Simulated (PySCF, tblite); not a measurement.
Potential energy curve for SMILES FC(F)F. The C2–H5 bond (C2 also carries F, F, F; H5 carries nothing else) is pulled apart rigidly from the PBE0/def2-TZVP optimised geometry.

- GFN2-xTB, 300 K electronic temperature (tblite)
- UHF/LANL2DZ = unrestricted Hartree-Fock/LANL2DZ run with PySCF
- RMP2/6-31G* = restricted MP2 (frozen core)/6-31G*, spherical d in PySCF
- UCCSD(T) = CCSD(T) on UHF/cc-pVDZ, 4 core orbitals frozen in PySCF 2.14.0

Energies relative to the lowest point of each curve near equilibrium, in eV; the last columns give the difference from UCCSD(T):

```tsv
R / Å	GFN2-xTB	UHF/LANL2DZ	RMP2/6-31G*	UCCSD(T)	GFN2-xTB − UCCSD(T)	UHF/LANL2DZ − UCCSD(T)	RMP2/6-31G* − UCCSD(T)
0.87	1.380	1.254	1.363	1.492	-0.112	-0.238	-0.129
0.94	0.565	0.461	0.542	0.624	-0.059	-0.163	-0.082
0.98	0.291	0.206	0.267	0.325	-0.033	-0.118	-0.057
1.02	0.120	0.061	0.099	0.134	-0.014	-0.073	-0.035
1.07	0.015	0.000	0.007	0.016	-0.002	-0.016	-0.009
1.09	0.000	0.006	0.000	0.000	0.000	0.006	0.000
1.14	0.015	0.082	0.041	0.020	-0.004	0.062	0.022
1.19	0.089	0.225	0.149	0.108	-0.019	0.117	0.041
1.27	0.290	0.553	0.416	0.349	-0.059	0.204	0.068
1.36	0.589	1.009	0.803	0.709	-0.120	0.300	0.094
1.48	1.045	1.686	1.380	1.256	-0.211	0.430	0.124
1.65	1.731	2.654	2.210	2.042	-0.311	0.612	0.167
1.80	2.323	3.218	2.893	2.692	-0.368	0.526	0.201
1.95	2.875	3.537	3.508	3.257	-0.382	0.280	0.251
2.20	3.667	3.795	4.372	4.009	-0.342	-0.213	0.363
2.43	4.242	3.895	4.986	4.437	-0.195	-0.542	0.549
2.64	4.645	3.937	5.401	4.616	0.028	-0.679	0.784
2.94	5.045	3.965	5.766	4.708	0.337	-0.743	1.058
3.31	—	3.979	5.879	4.740	—	-0.761	1.139
3.78	—	3.987	5.582	4.752	—	-0.765	0.830
```

GFN2-xTB is furthest from UCCSD(T) at 1.95 (-0.382 eV, below); its mean absolute difference over the points is 0.144 eV.

UHF/LANL2DZ is furthest from UCCSD(T) at 3.78 (-0.765 eV, below); its mean absolute difference over the points is 0.342 eV.

RMP2/6-31G* is furthest from UCCSD(T) at 3.31 (1.139 eV, above); its mean absolute difference over the points is 0.300 eV.

Dashes: no converged value, or the column stops at the first point that the program doubted or that broke a chosen test of continuity, which isn't proof of a fault.

The unrestricted determinant behind UHF/LANL2DZ, UCCSD(T) is spin-contaminated at 1.65 to 3.78 Å (<S²> up to 1.0, against 0.00 for a pure singlet). The restricted form behind RMP2/6-31G* keeps the bonding electrons paired and can't separate into open-shell fragments.
